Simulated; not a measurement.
# Ca₃Os: from a trial structure to a relaxed crystal

Method: DFT PBE, scalar-relativistic, plane waves, PAW. Cutoff 420 eV, Γ-centred k mesh, Gaussian smearing, no spin polarisation in the final step.

The start puts Ca₃Os on the sites of a reported RuBr3 cell (P6_3/mcm, No. 193), with Os in place of Ru, Ca in place of Br, at a guessed volume.

```xyz
8
Lattice="6.4091 0.0000 0.0000 -3.2046 5.5505 0.0000 0.0000 0.0000 5.7900" Properties=species:S:1:pos:R:3 pbc="T T T"
Ca    0.9982    1.7290    1.4475
Ca   -0.9982    1.7290    4.3425
Ca    4.4127    0.0000    1.4475
Ca    2.2063    3.8215    4.3425
Ca   -2.2063    3.8215    1.4475
Ca    1.9964    0.0000    4.3425
Os    0.0000    0.0000    0.0000
Os    0.0000    0.0000    2.8950
```

Cell and atoms relax at zero pressure; the relaxation can't lower the symmetry of the start. After a coarse first stage the cell is made exact in the group found at 0.06 Å.

Energies over the elements count from the elements' standard structures at the same level, with no empirical corrections.

(1) Which crystal results?

(2) What are its volume, energy, density and gap?

Answers

(1) It keeps P6_3/mcm (No. 193), but not the shape of the type it started on. Conventional cell: a = 7.866 Å, c = 5.102 Å. Ca is coordinated by 2 Os at 2.91 Å; around Os lie 2 Os at 2.55 Å and 6 Ca at 2.91 Å.

```xyz
8
Lattice="7.8664 0.0000 0.0000 -3.9332 6.8125 0.0000 0.0000 0.0000 5.1020" Properties=species:S:1:pos:R:3 pbc="T T T"
Ca    1.3073    2.2643    1.2755
Ca   -1.3073    2.2643    3.8265
Ca    5.2518    0.0000    1.2755
Ca    2.6259    4.5482    3.8265
Ca   -2.6259    4.5482    1.2755
Ca    2.6146    0.0000    3.8265
Os    0.0000    0.0000    0.0000
Os    0.0000    0.0000    2.5510
```

(2) The volume per atom is 34.18 Å³. The density is 3.77 g/cm³ and the energy over the elements is 0.18 eV/atom. The gap on the 6×6×8 mesh is 0 eV (a metal).

The final run used a 6×6×8 mesh on its 8-atom cell and 0.10 eV smearing. For metals, differences of a few meV/atom aren't resolved. Spin–orbit coupling is left out. Symmetry constrained the relaxation, so the result can be a saddle point.

Cost: 3 runs of about 4.2 core-minutes in all, on Arm Neoverse V1 (shared hosts).